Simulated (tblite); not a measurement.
C2H6O, charge -1, doublet, at the geometry of the source list (a state made from the parent by changing its charge; the spin is typed, not shown lowest); GFN1-xTB run with tblite 0.6.0.

Here is a job for tblite.
```
$ tblite run mol.xyz --method gfn1 --charge -1 --spin 1 --efield 0,0,0.1 --json tblite.json --no-restart

# file mol.xyz
9

C      1.16640000     0.05490000    -0.08030000
O     -0.03540000     0.25290000    -0.77830000
C     -1.17010000    -0.02840000    -0.00110000
H      1.26910000    -0.98730000     0.24800000
H      1.22750000     0.70680000     0.80050000
H      1.97150000     0.29950000    -0.76960000
H     -1.17600000    -1.07450000     0.33100000
H     -2.03540000     0.15660000    -0.63370000
H     -1.21760000     0.61960000     0.88340000
```

What the program printed (banner, timings and long lists left out):

```
xTB calculator
 | screened Coulomb repulsion
 | Coulomb electrostatics
 |  * isotropic Klopman-Ohno-Mataga-Nishimoto electrostatics
 |  * onsite third-order electrostatics
 | DFT-D3(BJ) dispersion correction
 | Interactions (1)
 | [1] electric field

halogen bonding energy    0.0000000000000E+00 Eh
repulsion energy          1.1324666439398E-01 Eh
dispersion energy        -1.7214797842025E-03 Eh
interaction energy        0.0000000000000E+00 Eh
number of electrons       2.1000000000000E+01 e
integral cutoff           1.9731147476801E+01 bohr

------------------------------------------------------------
  cycle        total energy    energy error   density error
------------------------------------------------------------
      1     -12.08230518156  -1.2193830E+01   3.3864848E-01
      2     -12.16748065230  -8.5175471E-02   1.9309409E-01
      3     -12.12458980680   4.2890846E-02   9.1798747E-02
      4     -12.11741477888   7.1750279E-03   7.0824880E-02
      5     -12.15605036443  -3.8635586E-02   3.5226201E-02
      6     -12.14710526798   8.9450964E-03   4.2702430E-02
      7     -12.17458086253  -2.7475595E-02   8.3637914E-03
      8     -12.17473314266  -1.5228014E-04   1.0562272E-02
      9     -12.17264451666   2.0886260E-03   1.3199681E-02
     10     -12.17504622831  -2.4017116E-03   7.6289570E-04
     11     -12.17494580641   1.0042190E-04   2.5951466E-03
     12     -12.17504697144  -1.0116503E-04   4.4262783E-04
     13     -12.17504895059  -1.9791500E-06   1.5296115E-04
     14     -12.17504929017  -3.3957453E-07   1.5668416E-05
------------------------------------------------------------

electronic energy        -1.2286574474779E+01 Eh
total energy             -1.2175049290169E+01 Eh

Post processing:
 | Mayer-Wiberg bond orders

[Info] JSON dump of results written to 'tblite.json'
```
